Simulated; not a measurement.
We consider rock-salt SrS, described by PBE-D4 (plane waves, PAW).

Numerical settings: plane-wave cutoff 520 eV, 10×10×10 k mesh, Fermi–Dirac smearing 0.01 eV, scalar-relativistic PAW data made under PBE.

Response to compression and expansion:

```
V (Å³/atom)  P (GPa)  direct gap at Γ (eV)  smallest gap on the k mesh (eV)
-----------  -------  --------------------  -------------------------------
25.390          3.65                 4.082                            2.321
25.931          2.30                 3.959                            2.372
26.471          1.09                 3.842                            2.419
27.011          0.00                 3.729                            2.462
27.551         -0.98                 3.621                            2.502
28.091         -1.86                 3.517                            2.539
28.632         -2.65                 3.418                            2.573
```

The fundamental gap (2.46 eV at the equilibrium volume, with added k points) lies elsewhere than Γ–Γ.

Spin–orbit coupling is not included.
